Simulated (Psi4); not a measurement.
# UBLYP/def2-TZVP run of BSiH4 (SMILES [BH][SiH3]), part 2 of 2

Psi4 1.11. The steps go on from the part before.

## 3. The quartet: a single-point energy at UBLYP/def2-TZVP

The input, bh4si.xyz:

```xyz
6
BH4Si
B      0.938510    -0.830080     0.651420
Si    -0.268720     0.378400    -0.198310
H      1.206890    -1.921260     0.929580
H     -1.511470    -0.138420    -0.820190
H      0.392690     1.102720    -1.300860
H     -0.757900     1.408630     0.738360
```

The input, job.py:

```python
import psi4

psi4.set_memory(1600000000)
psi4.set_num_threads(1)
psi4.set_output_file('output.dat', False)

with open('bh4si.xyz') as f:
    atoms = ''.join(f.readlines()[2:])
geom = psi4.geometry('0 4\n' + atoms + 'symmetry c1\nno_reorient\nno_com')

psi4.set_options({
    'basis': 'def2-TZVP',
    'reference': 'uks',
    'puream': True,
    'e_convergence': 1e-09,
    'd_convergence': 1e-08,
    'scf_type': 'pk',
    'dft_radial_points': 99,
    'dft_spherical_points': 590,
    'maxiter': 200,
})

energy_value, wavefunction = psi4.energy("blyp", molecule=geom, return_wfn=True)
psi4.oeprop(wavefunction, "MAYER_INDICES", "LOWDIN_CHARGES", "QUADRUPOLE")
print(f'blyp energy: {energy_value:.10f} Eh')
for k, v in sorted(psi4.core.scalar_variables().items()):
    print(f'{k:45s} {v:18.10f}')
```

Launch:

```sh
$ python job.py
```

output.dat:

```text
Psi4 1.11 release

   => Loading Basis Set <=

    Name: DEF2-TZVP
    Role: ORBITAL
    Keyword: BASIS

         ---------------------------------------------------------
                                   SCF
                              UKS Reference
                        1 Threads,   1525 MiB Core
         ---------------------------------------------------------

  ==> Geometry <==

    Molecular point group: c1
    Full point group: C1

    Geometry (in Angstrom), charge = 0, multiplicity = 4:

       Center              X                  Y                   Z               Mass
    ------------   -----------------  -----------------  -----------------  -----------------
         B            0.938510000000    -0.830080000000     0.651420000000    11.009305360000
         SI          -0.268720000000     0.378400000000    -0.198310000000    27.976926534650
         H            1.206890000000    -1.921260000000     0.929580000000     1.007825032230
         H           -1.511470000000    -0.138420000000    -0.820190000000     1.007825032230
         H            0.392690000000     1.102720000000    -1.300860000000     1.007825032230
         H           -0.757900000000     1.408630000000     0.738360000000     1.007825032230

  Running in c1 symmetry.

  Rotational constants: A =      2.80591  B =      0.40961  C =      0.40577 [cm^-1]
  Rotational constants: A =  84118.94575  B =  12279.72101  C =  12164.67252 [MHz]
  Nuclear repulsion =   43.128188468135619

  Charge       = 0
  Multiplicity = 4
  Electrons    = 23
  Nalpha       = 13
  Nbeta        = 10

  ==> Algorithm <==

  SCF Algorithm Type is PK.
  DIIS enabled.
  MOM disabled.
  Fractional occupation disabled.
  Guess Type is SAD.
  Energy threshold   = 1.00e-09
  Density threshold  = 1.00e-08
  Integral threshold = 1.00e-12

  ==> Primary Basis <==

  Basis Set: DEF2-TZVP
    Blend: DEF2-TZVP
    Number of shells: 40
    Number of basis functions: 92
    Number of Cartesian functions: 102
    Spherical Harmonics?: true
    Max angular momentum: 3

  ==> DFT Potential <==

   => LibXC <=

    Version 7.1.2

   => Composite Functional: BLYP <=

    BLYP GGA Exchange-Correlation Functional

    Deriv               =              1
    GGA                 =           TRUE
    Meta                =          FALSE

    Exchange Hybrid     =          FALSE
    MP2 Hybrid          =          FALSE

   => Exchange Functionals <=

    1.0000     XC_GGA_X_B88

   => Correlation Functionals <=

    1.0000     XC_GGA_C_LYP

   => LibXC Density Thresholds  <==

    XC_GGA_C_LYP:  1.00E-14
    XC_GGA_X_B88:  1.00E-15

   => Molecular Quadrature <=

    Radial Scheme          =       TREUTLER
    Pruning Scheme         =           NONE
    Nuclear Scheme         =       TREUTLER

    Blocking Scheme        =         OCTREE
    BS radius alpha        =              1
    Pruning alpha          =              1
    Radial Points          =             99
    Spherical Points       =            590
    Total Points           =         335844
    Total Blocks           =           2440
    Max Points             =            256
    Max Functions          =             92
    Weights Tolerance      =       1.00E-15

  ==> Integral Setup <==

  Using in-core PK algorithm.
   Calculation information:
      Number of atoms:                   6
      Number of AO shells:              40
      Number of primitives:             71
      Number of atomic orbitals:       102
      Number of basis functions:        92

      Integral cutoff                 1.00e-12
      Number of threads:                 1

  Performing in-core PK
  Using 18305562 doubles for integral storage.
  We computed 323621 shell quartets total.
  Whereas there are 336610 unique shell quartets.

  ==> DiskJK: Disk-Based J/K Matrices <==

    J tasked:                  Yes
    K tasked:                   No
    wK tasked:                  No
    Memory [MiB]:              546
    Schwarz Cutoff:          1E-12

  Cached 50.0% of DFT collocation blocks in 0.383 [GiB].

  Minimum eigenvalue in the overlap matrix is 1.0968643888E-03.
  Reciprocal condition number of the overlap matrix is 1.9546009529E-04.
    Using symmetric orthogonalization.

  ==> Pre-Iterations <==

  SCF Guess: Superposition of Atomic Densities via on-the-fly atomic UHF (no occupation information).

   -------------------------
    Irrep   Nso     Nmo
   -------------------------
     A         92      92
   -------------------------
    Total      92      92
   -------------------------

  ==> Iterations <==

                        Total Energy        Delta E     RMS |[F,P]|

   @UKS iter SAD:  -316.14885149890898   -3.16149e+02   0.00000e+00
   @UKS iter   1:  -316.15445832678472   -5.60683e-03   6.71628e-03 ADIIS/DIIS
   @UKS iter   2:  -314.89081532310422    1.26364e+00   1.16887e-02 ADIIS/DIIS
   @UKS iter   3:  -316.40285269033438   -1.51204e+00   2.73252e-03 ADIIS/DIIS
   @UKS iter   4:  -316.36928531082333    3.35674e-02   3.27941e-03 ADIIS/DIIS
   @UKS iter   5:  -316.46036750722067   -9.10822e-02   1.17468e-03 ADIIS/DIIS
   @UKS iter   6:  -316.46675814835191   -6.39064e-03   6.26936e-04 ADIIS/DIIS
   @UKS iter   7:  -316.47049888486418   -3.74074e-03   1.63922e-04 ADIIS/DIIS
   @UKS iter   8:  -316.47067384232230   -1.74957e-04   4.05419e-05 DIIS
   @UKS iter   9:  -316.47068633992552   -1.24976e-05   1.07975e-05 DIIS
   @UKS iter  10:  -316.47068697569966   -6.35774e-07   5.10716e-06 DIIS
   @UKS iter  11:  -316.47068721017649   -2.34477e-07   1.16900e-06 DIIS
   @UKS iter  12:  -316.47068721752373   -7.34724e-09   7.50547e-07 DIIS
   @UKS iter  13:  -316.47068722277953   -5.25580e-09   1.87043e-07 DIIS
   @UKS iter  14:  -316.47068722308614   -3.06613e-10   3.51668e-08 DIIS
   @UKS iter  15:  -316.47068722309541   -9.26548e-12   1.22272e-08 DIIS
   @UKS iter  16:  -316.47068722309649   -1.08002e-12   1.94644e-09 DIIS
  Energy and wave function converged.

  ==> Post-Iterations <==

   Electrons on quadrature grid:
      Nalpha   =   13.0000000089 ; deviation = 8.935e-09
      Nbeta    =   10.0000000056 ; deviation = 5.586e-09
      Ntotal   =   23.0000000145 ; deviation = 1.452e-08

   @Spin Contamination Metric:   4.983257740E-03
   @S^2 Expected:                3.750000000E+00
   @S^2 Observed:                3.754983258E+00
   @S   Expected:                1.500000000E+00
   @S   Observed:                1.500000000E+00

    Orbital Energies [Eh]
    ---------------------

    Alpha Occupied:

       1A    -65.502585     2A     -6.554029     3A     -5.088752
       4A     -3.510478     5A     -3.504215     6A     -3.504189
       7A     -0.544046     8A     -0.441537     9A     -0.349190
      10A     -0.344313    11A     -0.328657    12A     -0.166440
      13A     -0.155829

    Alpha Virtual:

      14A      0.000987    15A      0.008388    16A      0.024734
      17A      0.025468    18A      0.067231    19A      0.099698
      20A      0.108393    21A      0.114140    22A      0.145748
      23A      0.153562    24A      0.154960    25A      0.172085
      26A      0.187721    27A      0.253871    28A      0.279620
      29A      0.279991    30A      0.335147    31A      0.351762
      32A      0.369359    33A      0.403134    34A      0.442841
      35A      0.494892    36A      0.525879    37A      0.571808
      38A      0.575480    39A      0.582784    40A      0.709385
      41A      0.756274    42A      0.832063    43A      0.832423
      44A      0.837773    45A      0.877088    46A      0.904001
      47A      0.934819    48A      0.942181    49A      0.948054
      50A      0.975590    51A      0.982803    52A      1.028319
      53A      1.095271    54A      1.217271    55A      1.222166
      56A      1.287160    57A      1.335025    58A      1.380096
      59A      1.530770    60A      1.541709    61A      1.617592
      62A      1.622711    63A      1.656988    64A      1.681317
      65A      1.696011    66A      1.721463    67A      1.789485
      68A      1.804680    69A      1.844755    70A      1.852740
      71A      1.885998    72A      1.935770    73A      1.950121
      74A      1.984130    75A      2.058325    76A      2.141008
      77A      2.154060    78A      2.262232    79A      2.264209
      80A      2.357148    81A      2.513887    82A      2.573324
      83A      2.659409    84A      2.705596    85A      2.709659
      86A      2.869180    87A      3.177962    88A      5.985212
      89A      5.986109    90A      6.223609    91A     10.852710
      92A     13.681543

    Beta Occupied:

       1A    -65.501030     2A     -6.535086     3A     -5.087039
       4A     -3.505652     5A     -3.503339     6A     -3.503262
       7A     -0.510184     8A     -0.392763     9A     -0.326745
      10A     -0.318489

    Beta Virtual:

      11A     -0.286918    12A     -0.090503    13A     -0.084028
      14A      0.014527    15A      0.026504    16A      0.037262
      17A      0.038455    18A      0.077310    19A      0.120422
      20A      0.123032    21A      0.135699    22A      0.163407
      23A      0.176382    24A      0.177438    25A      0.196033
      26A      0.208066    27A      0.275435    28A      0.288309
      29A      0.291103    30A      0.354021    31A      0.386053
      32A      0.400020    33A      0.432314    34A      0.468272
      35A      0.531891    36A      0.564411    37A      0.594386
      38A      0.598877    39A      0.616797    40A      0.743897
      41A      0.792685    42A      0.839662    43A      0.872510
      44A      0.882212    45A      0.919911    46A      0.937567
      47A      0.950153    48A      0.956691    49A      0.962372
      50A      1.000862    51A      1.003240    52A      1.048867
      53A      1.121051    54A      1.247593    55A      1.253042
      56A      1.300895    57A      1.365019    58A      1.402420
      59A      1.569366    60A      1.584763    61A      1.674228
      62A      1.698743    63A      1.710590    64A      1.755025
      65A      1.772193    66A      1.783169    67A      1.842484
      68A      1.882713    69A      1.898566    70A      1.903979
      71A      1.913192    72A      1.970918    73A      1.988967
      74A      2.054523    75A      2.104548    76A      2.194943
      77A      2.215261    78A      2.296026    79A      2.298360
      80A      2.386692    81A      2.568843    82A      2.609492
      83A      2.704243    84A      2.728195    85A      2.733414
      86A      2.915083    87A      3.237989    88A      5.988497
      89A      5.989307    90A      6.238403    91A     10.859493
      92A     13.713102

    Final Occupation by Irrep:
              A
    DOCC [    10 ]
    SOCC [     3 ]
    NA   [    13 ]
    NB   [    10 ]

  @UKS Final Energy:  -316.47068722309649

   => Energetics <=

    Nuclear Repulsion Energy =             43.1281884681356189
    One-Electron Energy =                -521.1725389638537536
    Two-Electron Energy =                 187.9399116592553867
    DFT Exchange-Correlation Energy =     -26.3662483866337105
    Empirical Dispersion Energy =           0.0000000000000000
    VV10 Nonlocal Energy =                  0.0000000000000000
    Total Energy =                       -316.4706872230964905

  UHF NO Occupations:
  HONO-2 :   11  A 1.0000000
  HONO-1 :   12  A 1.0000000
  HONO-0 :   13  A 1.0000000
  LUNO+0 :   14  A 0.0015829
  LUNO+1 :   15  A 0.0004324
  LUNO+2 :   16  A 0.0003368
  LUNO+3 :   17  A 0.0001397

Computation Completed

Properties will be evaluated at   0.000000,   0.000000,   0.000000 [a0]

Properties computed using the SCF density matrix

 Multipole Moments:

 ------------------------------------------------------------------------------------
     Multipole            Electronic (a.u.)      Nuclear  (a.u.)        Total (a.u.)
 ------------------------------------------------------------------------------------

 L = 1.  Multiply by 2.5417464519 to convert [e a0] to [Debye]
 Dipole X            :         -0.8215262            0.4926138           -0.3289124
 Dipole Y            :         -2.7800761            3.0214264            0.2413503
 Dipole Z            :         -0.2790046            0.0522509           -0.2267536
 Magnitude           :                                                    0.4667446

 ------------------------------------------------------------------------------------

	total time  =         16 seconds =       0.27 minutes

Properties will be evaluated at   0.000000,   0.000000,   0.000000 [a0]
OEProp: No title given, name of density matrix used for the following properties is 'SCF alpha density'

 Multipole Moments:

 ------------------------------------------------------------------------------------
     Multipole            Electronic (a.u.)      Nuclear  (a.u.)        Total (a.u.)
 ------------------------------------------------------------------------------------

 L = 1.  Multiply by 2.5417464519 to convert [e a0] to [Debye]
 Dipole X            :         -0.8215262            0.4926138           -0.3289124
 Dipole Y            :         -2.7800761            3.0214264            0.2413503
 Dipole Z            :         -0.2790046            0.0522509           -0.2267536
 Magnitude           :                                                    0.4667446

 L = 2.  Multiply by 1.3450342976 to convert [e a0^2] to [Debye ang]
 Quadrupole XX       :        -53.6657277           35.2988835          -18.3668442
 Quadrupole XY       :         28.2803654          -28.7930256           -0.5126602
 Quadrupole XZ       :        -18.5571939           18.1911279           -0.3660660
 Quadrupole YY       :        -59.9019164           44.1398105          -15.7621059
 Quadrupole YZ       :         20.2769183          -20.7873937           -0.5104754
 Quadrupole ZZ       :        -40.8055326           23.0210798          -17.7844528
 Traceless XX        :         -2.2080021            1.1456256           -1.0623766
 Traceless YY        :         -8.4441909            9.9865526            1.5423617
 Traceless ZZ        :         10.6521930          -11.1321782           -0.4799852

 ------------------------------------------------------------------------------------
  Lowdin Charges: (a.u.)
   Center  Symbol    Alpha    Beta     Spin     Total
       1     B     3.68113  1.75129  1.92984 -0.43241
       2    SI     7.20354  6.48477  0.71877  0.31169
       3     H     0.50590  0.38251  0.12339  0.11158
       4     H     0.53363  0.49329  0.04034 -0.02691
       5     H     0.53839  0.44314  0.09525  0.01847
       6     H     0.53741  0.44501  0.09241  0.01758

  Total alpha = 13.00000, Total beta = 10.00000, Total charge = -0.00000

  Mayer Bond Indices:

  Total Bond Index:
  Irrep: 1 Size: 6 x 6

                 1                   2                   3                   4                   5

    1     0.00000000000000     1.06385615365915     0.88004793693774     0.02607190319747     0.01947827589657
    2     1.06385615365915     0.00000000000000     0.06572321155094     0.91924561933067     0.87579119175971
    3     0.88004793693774     0.06572321155094     0.00000000000000     0.00043040104003     0.01236075337669
    4     0.02607190319747     0.91924561933067     0.00043040104003     0.00000000000000     0.00373677887919
    5     0.01947827589657     0.87579119175971     0.01236075337669     0.00373677887919     0.00000000000000
    6     0.01865740204033     0.87863594042984     0.01190568022917     0.00373665081334     0.02305243320944

                 6

    1     0.01865740204033
    2     0.87863594042984
    3     0.01190568022917
    4     0.00373665081334
    5     0.02305243320944
    6     0.00000000000000

  Alpha Contribution:
  Irrep: 1 Size: 6 x 6

                 1                   2                   3                   4                   5

    1     0.00000000000000     0.92995232730449     0.49006493431652     0.01737667240935     0.00050915192408
    2     0.92995232730449     0.00000000000000     0.00475231792270     0.44514793612376     0.44573455736839
    3     0.49006493431652     0.00475231792270     0.00000000000000     0.00019853609837     0.00151457066504
    4     0.01737667240935     0.44514793612376     0.00019853609837     0.00000000000000     0.00095679186200
    5     0.00050915192408     0.44573455736839     0.00151457066504     0.00095679186200     0.00000000000000
    6     0.00064340858720     0.44666084750228     0.00166010174424     0.00098086295273     0.00302632496188

                 6

    1     0.00064340858720
    2     0.44666084750228
    3     0.00166010174424
    4     0.00098086295273
    5     0.00302632496188
    6     0.00000000000000

  Beta Contribution:
  Irrep: 1 Size: 6 x 6

                 1                   2                   3                   4                   5

    1     0.00000000000000     0.13390382635467     0.38998300262122     0.00869523078812     0.01896912397248
    2     0.13390382635467     0.00000000000000     0.06097089362824     0.47409768320691     0.43005663439132
    3     0.38998300262122     0.06097089362824     0.00000000000000     0.00023186494166     0.01084618271165
    4     0.00869523078812     0.47409768320691     0.00023186494166     0.00000000000000     0.00277998701719
    5     0.01896912397248     0.43005663439132     0.01084618271165     0.00277998701719     0.00000000000000
    6     0.01801399345313     0.43197509292755     0.01024557848494     0.00275578786061     0.02002610824756

                 6

    1     0.01801399345313
    2     0.43197509292755
    3     0.01024557848494
    4     0.00275578786061
    5     0.02002610824756
    6     0.00000000000000

  Atomic Valences:

 #  #
 Irrep: 1
      1:    2.008111671731271
      2:    3.803252116730298
      3:    0.970467983134569
      4:    0.953221353260697
      5:    0.934419433121591
      6:    0.935988106722129
```

The script printed:

```text
blyp energy: -316.4706872231 Eh
CURRENT ENERGY                                   -316.4706872231
CURRENT REFERENCE ENERGY                         -316.4706872231
DD SOLVATION ENERGY                                 0.0000000000
DFT FUNCTIONAL TOTAL ENERGY                      -316.4706872231
DFT TOTAL ENERGY                                 -316.4706872231
DFT VV10 ENERGY                                     0.0000000000
DFT XC ENERGY                                     -26.3662483866
GRID ELECTRONS ALPHA                               13.0000000089
GRID ELECTRONS BETA                                10.0000000056
GRID ELECTRONS TOTAL                               23.0000000145
NUCLEAR REPULSION ENERGY                           43.1281884681
ONE-ELECTRON ENERGY                              -521.1725389639
PCM POLARIZATION ENERGY                             0.0000000000
PE ENERGY                                           0.0000000000
SCF ITERATION ENERGY                             -316.4706872231
SCF ITERATIONS                                     16.0000000000
SCF TOTAL ENERGY                                 -316.4706872231
TWO-ELECTRON ENERGY                               187.9399116593
XC GRID RADIAL POINTS                              99.0000000000
XC GRID SPHERICAL POINTS                          590.0000000000
XC GRID TOTAL POINTS                           335844.0000000000
```

It took 17 s on 1 thread of AMD EPYC 9R45 (Zen 5), shared host; peak memory 0.77 GiB.

## 4. Summary of results

This closing draws on all 2 parts.

Level: UBLYP/def2-TZVP.

| quantity | value |
| --- | --- |
| doublet: total energy | -316.61520 Eh |
| doublet: dipole moment | 0.54 D |
| doublet: HOMO energy (highest over α and β) | -4.56 eV |
| doublet: LUMO energy (lowest over α and β) | -3.71 eV |
| doublet: ⟨S²⟩ | 0.753 |
| doublet: largest force on an atom | 1.192 eV/Å |
| quartet: total energy | -316.47069 Eh |
| quartet: dipole moment | 1.19 D |
| quartet: HOMO energy (highest over α and β) | -4.24 eV |
| quartet: ⟨S²⟩ | 3.755 |
| vertical energy of the quartet above the doublet | 3.932 eV |

**Reading.** At this shape the quartet lies 3.93 eV (91 kcal/mol) above the doublet. The largest force (doublet) is 1.19 eV/Å: the shape isn't a stationary point for this species at this level.
